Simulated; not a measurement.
Two structures of C₂H₅F₂, doublet, reached by relaxing down either side of one saddle point (PBE0-D4/def2-TZVP). Energies are electronic, without zero-point energy. Basis: def2-TZVPP and def2-QZVPP; cores frozen in the correlated methods; orbitals are unrestricted. Extrapolation: Hartree–Fock as exp(−7.88 √X), correlation as X^−2.97. First:

```
9
angstrom
H -0.7810 -0.7951 0.6667
C -0.2426 -1.6576 0.2708
F 0.7379 -1.2130 -0.5955
C 0.3864 2.0812 -0.2566
F -0.7187 1.7989 0.4392
H 0.2311 -2.2117 1.0837
H -0.9262 -2.3095 -0.2769
H 0.4225 3.0858 -0.6563
H 0.8905 1.2210 -0.6752
```

Second:

```xyz
9
angstrom
H 0.8887 0.8289 -0.4578
C -0.1685 -2.0216 0.6597
F 0.9903 -1.7201 0.0669
C 0.1510 1.6326 -0.4378
F -1.0504 1.1250 0.0188
H -0.3909 -3.0793 0.7015
H -0.9008 -1.2260 0.6539
H 0.4767 2.4265 0.2373
H 0.0038 2.0339 -1.4426
```

Task: Which bonds change from the first to the second?

Result: CH₂F ([CH2][F]) + CH₃F ([CH3][F]) → CH₂F ([CH2][F]) + CH₃F ([CH3][F]); bonds formed: H1–C4; bonds broken: H1–C2.

Task: Give the saddle point's structure and its height above each. (An estimate is asked for; the value comes from the calculation.)

Result: The calculation gives: 20.32 kcal/mol above the first and 20.32 kcal/mol above the second (CCSD(T) at an estimated basis limit (MP2 extrapolated from triple and quadruple zeta, plus CCSD(T) − MP2 in triple zeta)).
```tsv
atom	x (Å)	y (Å)	z (Å)
H1	0.0236	0.0070	0.0463
C2	-0.0304	-1.3280	0.2373
F3	0.9557	-1.8580	-0.5321
C4	0.0462	1.3324	-0.2076
F5	-1.2015	1.7903	0.0730
H6	0.1610	-1.5018	1.2967
H7	-1.0145	-1.6445	-0.1096
H8	0.7856	1.7689	0.4648
H9	0.2742	1.4337	-1.2689
```

No T1 diagnostic of these runs exceeds 0.015. ⟨S²⟩ of the unrestricted Hartree–Fock references: 0.76 to 0.79 (a pure state has 0.75).

Labels in which every atom is bracketed show which atoms are joined, not bond orders.

For scale, one of the runs: CCSD(T)/def2-TZVPP, 194 basis functions, launched by `dft run in.yaml --threads 4 --pin off --events-out ev --progress --plain --max-ram 9574MiB`. Hardware: 4 CPU threads of a Oxide Virtual Turin-like, shared host. Wall time 3 min; peak host memory 6.6 GiB.
